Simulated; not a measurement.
Results of PBEsol-D3(BJ) (plane waves, PAW) for trigonal Se.

Settings: plane-wave cutoff 520 eV, 12×12×8 k mesh (along the axes of the cell as run), Fermi–Dirac smearing 0.01 eV, scalar-relativistic PAW data made under PBE.

Energies at three volumes about the minimum:

| V (Å³/atom) | E − E_lowest (meV/atom) |
|---|---|
| 21.929 | 1.06 |
| 22.377 | 0.00 |
| 22.824 | 1.02 |

Fit a parabola by hand: where is the minimum, and what is the bulk modulus?

Slopes: (0.00 − 1.06)/(22.377 − 21.929) = -2.366 and (1.02 − 0.00)/(22.824 − 22.377) = 2.282 meV/Å³. Curvature E″ = 2 × (2.282 − (-2.366))/(22.824 − 21.929) = 10.387 meV/Å⁶. From the middle of the first interval, the slope vanishes at V0 = 22.1530 − (-2.366)/10.387 = 22.381 Å³/atom. B = V0 E″ = 22.381 × 10.387 meV/Å³ × 0.1602 GPa per meV/Å³ = 37.2 GPa. The full Birch–Murnaghan fit to all volumes gives V0 = 22.368 Å³/atom and B0 = 37.3 GPa.

Shape and atoms are relaxed at each volume.

Note: the bulk modulus comes from volumes at which shape and atoms were relaxed.
